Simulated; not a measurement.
Input (B3LYP-D3(BJ)/def2-TZVP):

Input:
```yaml
crystal:
  periodic: [false, false, false]
  atoms:
    - {symbol: Li, position_ang: [-0.02324425, 0.02898302, 1.37133754]}
    - {symbol: Li, position_ang: [-0.03923005, -0.02366178, -1.36928854]}
basis:
  gaussian:
    orbitals: def2-TZVP
hamiltonian:
  xc: b3lyp
  dispersion: d3bj
total_charge: 1
magnetization: {spin_polarized: true, initial_magnetization: 1}
relax: {f_tol: 0.002, max_steps: 150}
```

Output:

```
Functional definition: B3LYP
integrals: 0.01 GiB planned
328 factors; integrals over basis functions are off by at most 1.9e-4 eV
mean field: 0.07 GiB planned
mean field evaluation 1: about -403.2148 eV, gradient 1.7e0 eV
mean field evaluation 2: about -403.2394 eV, gradient 1.7e-1 eV
mean field evaluation 4: about -403.2386 eV, gradient 1.7e-1 eV
mean field evaluation 8: about -403.2399 eV, gradient 5.6e-4 eV
mean field -403.23985076 eV, -14.8187911895 hartree, gradient 6.0e-5 eV, S^2 0.750009; 0 other end points of the search recorded, 0 dependent functions left out
the calculation of the forces begins
reference -403.24013546 eV, -14.8188016523 hartree; 3, 2 occupied and 25, 26 virtual orbitals, 328 factors
relax step   1: F+E_penalty+E_count = -403.27597183 eV  Δ(F+E_penalty+E_count) = +0.000e0 eV  max|allowed force component| = 4.741e-1 eV/Å  Δτ_max = 0.0000 Å  (20 SCF iters, accepted)
these checks for a lower state are left out or cut short: starts, cluster_reference, orbital_swaps, neighbouring_geometries, increment
integrals: 0.01 GiB planned
328 factors; integrals over basis functions are off by at most 7.8e-5 eV
mean field: 0.07 GiB planned
mean field evaluation 16: about -403.3033 eV, gradient 1.8e-4 eV
mean field -403.30333994 eV, -14.8211243741 hartree, gradient 8.5e-6 eV, S^2 0.750008; 0 other end points of the search recorded, 0 dependent functions left out
the calculation of the forces begins
reference -403.30362724 eV, -14.8211349320 hartree; 3, 2 occupied and 25, 26 virtual orbitals, 328 factors
relax step   2: F+E_penalty+E_count = -403.34569393 eV  Δ(F+E_penalty+E_count) = -6.972e-2 eV  max|allowed force component| = 3.085e-1 eV/Å  Δτ_max = 0.0930 Å  (25 SCF iters, accepted)
these checks for a lower state are left out or cut short: starts, cluster_reference, orbital_swaps, neighbouring_geometries, increment
integrals: 0.01 GiB planned
328 factors; integrals over basis functions are off by at most 3.7e-5 eV
mean field: 0.07 GiB planned
mean field -403.32726388 eV, -14.8220035627 hartree, gradient 1.3e-5 eV, S^2 0.750006; 0 other end points of the search recorded, 0 dependent functions left out
the calculation of the forces begins
reference -403.32755643 eV, -14.8220143134 hartree; 3, 2 occupied and 25, 26 virtual orbitals, 328 factors
relax step   3: F+E_penalty+E_count = -403.57849695 eV  Δ(F+E_penalty+E_count) = -2.328e-1 eV  max|allowed force component| = 5.552e-1 eV/Å  Δτ_max = 0.2000 Å  (25 SCF iters, accepted)
these checks for a lower state are left out or cut short: starts, cluster_reference, orbital_swaps, neighbouring_geometries, increment
integrals: 0.01 GiB planned
328 factors; integrals over basis functions are off by at most 6.7e-5 eV
mean field: 0.07 GiB planned
mean field evaluation 32: about -403.2667 eV, gradient 1.4e-4 eV
mean field -403.26668919 eV, -14.8197774838 hartree, gradient 6.0e-6 eV, S^2 0.750005; 0 other end points of the search recorded, 0 dependent functions left out
the calculation of the forces begins
reference -403.26698359 eV, -14.8197883029 hartree; 3, 2 occupied and 25, 26 virtual orbitals, 328 factors
relax step   4: F+E_penalty+E_count = -403.56327175 eV  Δ(F+E_penalty+E_count) = +1.523e-2 eV  max|allowed force component| = 3.419e-1 eV/Å  Δτ_max = 0.1950 Å  (24 SCF iters, rejected (line search))
these checks for a lower state are left out or cut short: starts, cluster_reference, orbital_swaps, neighbouring_geometries, increment
integrals: 0.01 GiB planned
328 factors; integrals over basis functions are off by at most 5.1e-5 eV
mean field: 0.07 GiB planned
mean field -403.30444937 eV, -14.8211651449 hartree, gradient 3.7e-5 eV, S^2 0.750006; 0 other end points of the search recorded, 0 dependent functions left out
the calculation of the forces begins
reference -403.30474420 eV, -14.8211759795 hartree; 3, 2 occupied and 25, 26 virtual orbitals, 328 factors
relax step   5: F+E_penalty+E_count = -403.61248906 eV  Δ(F+E_penalty+E_count) = -3.399e-2 eV  max|allowed force component| = 1.063e-1 eV/Å  Δτ_max = 0.0951 Å  (19 SCF iters, accepted)
these checks for a lower state are left out or cut short: starts, cluster_reference, orbital_swaps, neighbouring_geometries, increment
integrals: 0.01 GiB planned
328 factors; integrals over basis functions are off by at most 4.8e-5 eV
mean field: 0.07 GiB planned
mean field -403.31026965 eV, -14.8213790362 hartree, gradient 2.2e-5 eV, S^2 0.750006; 0 other end points of the search recorded, 0 dependent functions left out
the calculation of the forces begins
reference -403.31056392 eV, -14.8213898502 hartree; 3, 2 occupied and 25, 26 virtual orbitals, 328 factors
relax step   6: F+E_penalty+E_count = -403.61495678 eV  Δ(F+E_penalty+E_count) = -2.468e-3 eV  max|allowed force component| = 1.880e-2 eV/Å  Δτ_max = 0.0192 Å  (18 SCF iters, accepted)
these checks for a lower state are left out or cut short: starts, cluster_reference, orbital_swaps, neighbouring_geometries, increment
integrals: 0.01 GiB planned
328 factors; integrals over basis functions are off by at most 4.7e-5 eV
mean field: 0.07 GiB planned
mean field -403.31129051 eV, -14.8214165521 hartree, gradient 6.6e-5 eV, S^2 0.750006; 0 other end points of the search recorded, 0 dependent functions left out
the calculation of the forces begins
reference -403.31158467 eV, -14.8214273623 hartree; 3, 2 occupied and 25, 26 virtual orbitals, 328 factors
relax step   7: F+E_penalty+E_count = -403.61502475 eV  Δ(F+E_penalty+E_count) = -6.797e-5 eV  max|allowed force component| = 1.150e-4 eV/Å  Δτ_max = 0.0036 Å  (17 SCF iters, accepted)
integrals: 0.01 GiB planned
328 factors; integrals over basis functions are off by at most 4.7e-5 eV
mean field: 0.07 GiB planned
mean field evaluation 64: about -403.3113 eV, gradient 4.1e-5 eV
mean field -403.31129051 eV, -14.8214165521 hartree, gradient 6.6e-5 eV, S^2 0.750006; 1 other end points of the search recorded, 0 dependent functions left out
the calculation of the forces begins
reference -403.31158467 eV, -14.8214273623 hartree; 3, 2 occupied and 25, 26 virtual orbitals, 328 factors
Total energy: -403.61531891 eV, -14.8325893896 hartree
Atom 0 at    -0.021114     0.035999     1.736556 Å, force    -0.000001    -0.000002    -0.000115 eV/Å
Atom 1 at    -0.041360    -0.030677    -1.734507 Å, force     0.000001     0.000002     0.000115 eV/Å
Dipole moment:     0.000000    -0.000000     0.000000 e Å
```
